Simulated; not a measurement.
Cost and result for the atomization energy of C5H8 (`C1C[C@H]2C[C@@H]12`) (13 atoms, 14 bonds).

Z-matrix (Å, degrees):
```
C
C 1 1.523
C 1 1.553 2 89.4
H 1 1.094 2 115.8 3 -120.1
H 1 1.090 2 113.2 3 113.6
C 2 1.492 1 109.9 3 57.4
C 2 1.522 1 90.6 3 -0.0
H 2 1.083 1 125.8 3 -141.4
H 3 1.090 1 111.9 2 114.8
H 3 1.094 1 117.1 2 -118.9
H 6 1.087 2 120.0 1 31.7
H 6 1.084 2 115.4 1 175.3
H 7 1.083 2 128.9 1 -139.4
```

Charge 0, multiplicity 1. All single points use the PBE0-D4/def2-TZVP geometry. Program: an electronic-structure code. All runs use 4 threads of an Arm Neoverse V1 on a shared host. Times are those of one run each, without the atoms' runs, and a repeat can differ threefold. Electronic energies, without spin–orbit coupling; frozen cores. CCSD(T)/CBS adds CCSD(T) − MP2 in def2-TZVPP to the MP2 limit, and its time is that of the two runs behind it. T1 = 0.008. HSE06 is the plane-wave form, built on full-range PBE exchange.

CCSD(T)/CBS is a level of theory with its own doubt, some kJ/mol a heavy atom from the limit and from the frozen cores, so smaller differences don't rank the functionals.

```tsv
level	functions	wall time
BLYP-D4/def2-TZVPP	267	2.3 s
revPBE-D4/def2-TZVPP	267	2.4 s
CCSD(T)/def2-SVP	110	2.6 s
HSE06-D4/def2-TZVPP	267	4.4 s
CAM-B3LYP-D4/def2-TZVPP	267	4.4 s
PBE0-D4/def2-TZVPP	267	4.5 s
PBE-QIDH/def2-TZVPP	267	6 s
r2SCANh-D4/def2-TZVPP	267	6.5 s
B97M-V/def2-TZVPP	267	11 s
ωB97M-V/def2-TZVPP (with forces)	267	12 s
MP2/def2-QZVPP	525	39 s
CCSD(T)/def2-TZVPP	267	60 s
CCSD(T)/CBS(def2)	–	99 s
```

(1) What atomization energy does each give, and how far from CCSD(T)/CBS? (Best estimate.)

Results:

(1) The program gave:
| level | atomization (kJ/mol) | difference from CCSD(T)/CBS | per bond |
| --- | --- | --- | --- |
| BLYP-D4/def2-TZVPP | 5368.6 | -27.5 | -2.0 |
| revPBE-D4/def2-TZVPP | 5426.2 | 30.1 | 2.1 |
| CCSD(T)/def2-SVP | 5212.4 | -183.7 | -13.1 |
| HSE06-D4/def2-TZVPP | 5485.4 | 89.3 | 6.4 |
| CAM-B3LYP-D4/def2-TZVPP | 5425.5 | 29.4 | 2.1 |
| PBE0-D4/def2-TZVPP | 5482.2 | 86.1 | 6.1 |
| PBE-QIDH/def2-TZVPP | 5435.0 | 38.9 | 2.8 |
| r2SCANh-D4/def2-TZVPP | 5406.6 | 10.5 | 0.8 |
| B97M-V/def2-TZVPP | 5425.4 | 29.3 | 2.1 |
| ωB97M-V/def2-TZVPP (with forces) | 5427.3 | 31.2 | 2.2 |
| MP2/def2-QZVPP | 5438.6 | 42.5 | 3.0 |
| CCSD(T)/def2-TZVPP | 5281.6 | -114.5 | -8.2 |
| CCSD(T)/CBS(def2) | 5396.1 | 0.0 | 0.0 |

From r2SCAN to r2SCAN0 (25 % exact exchange), in def2-TZVPP and without D4, the atomization energy moves by −49.5 kJ/mol: exact exchange takes away binding that semilocal exchange gives to molecules. At CCSD(T), def2-SVP lies −183.8 kJ/mol from the extrapolated value and def2-TZVPP −114.6 kJ/mol: correlation converges slowly with the basis, and small sets miss more of it in the bonded molecule than in its fragments. In def2-TZVPP, CCSD(T) changes the Hartree–Fock value by +1249.6 kJ/mol (the triples alone add +74.8 kJ/mol) and MP2 changes it by +1339.5 kJ/mol; breaking electron pairs costs correlation energy, which Hartree–Fock lacks.
